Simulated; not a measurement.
## Four-centre ligand exchange

Start structure (Si2H8O, singlet), relaxed at PBE0-D4/def2-TZVP:

```xyz
11
angstrom
Si -0.9062 -0.7530 -0.5744
O 0.6228 -1.2632 -0.9512
H -1.6778 -1.8333 0.1073
H -1.6690 -0.3938 -1.8060
Si -0.6989 1.1085 0.8257
H 2.5981 0.0705 0.0780
H 3.0454 0.5440 0.4455
H 0.7078 -2.0283 -1.5218
H 0.0328 2.2092 0.1450
H -2.0670 1.5857 1.1696
H 0.0120 0.7537 2.0822
```

The step: Si₂H₆O ([OH][SiH2][SiH3]) + H₂ → Si₂H₆ ([SiH3][SiH3]) + H₂O; bonds formed: Si1–H7, O2–H6; bonds broken: Si1–O2, H6–H7. Program: an electronic-structure code. Basis: def2-TZVPP and def2-QZVPP. Cores are frozen in the correlated methods. Extrapolation: Hartree–Fock as exp(−7.88 √X), correlation as X^−2.97. Energies below are by CCSD(T) at an estimated basis limit (MP2 extrapolated from triple and quadruple zeta, plus CCSD(T) − MP2 in triple zeta).

Question: What are the electronic barrier and the energy of the step, from the start structure to the end structure? (An estimate is asked for; the value comes from the calculation.)

Answer: Computed: Barrier 53.67 kcal/mol; step energy 11.76 kcal/mol (uphill); reverse barrier, their difference, 41.91 kcal/mol. Barrier and step energy count from the start structure, the reverse barrier from the end structure.

The saddle point: One imaginary mode of 1173i cm⁻¹.
```csv
pair,start (Å),saddle (Å),end (Å)
Si1–H7,4.28,1.78,1.49
O2–H6,2.60,1.11,0.96
Si1–O2,1.66,1.87,3.12
H6–H7,0.75,1.17,2.81
```

Zero-point energy (harmonic, PBE0-D4): ZPE is 42.30 kcal/mol at the start and 43.42 kcal/mol at the saddle, so the barrier goes from 53.67 to 54.79 kcal/mol.

No T1 diagnostic of these runs exceeds 0.014.

Labels in which every atom is bracketed show which atoms are joined, not bond orders.

For scale, one of the runs: CCSD(T)/def2-TZVPP, 227 basis functions, launched by `dft run in.yaml --threads 4 --pin off --events-out ev --progress --plain --max-ram 9574MiB`. The run took 57 s on 4 CPU threads of an Arm Neoverse V1 (shared host), with 3.5 GiB of host memory at its peak.
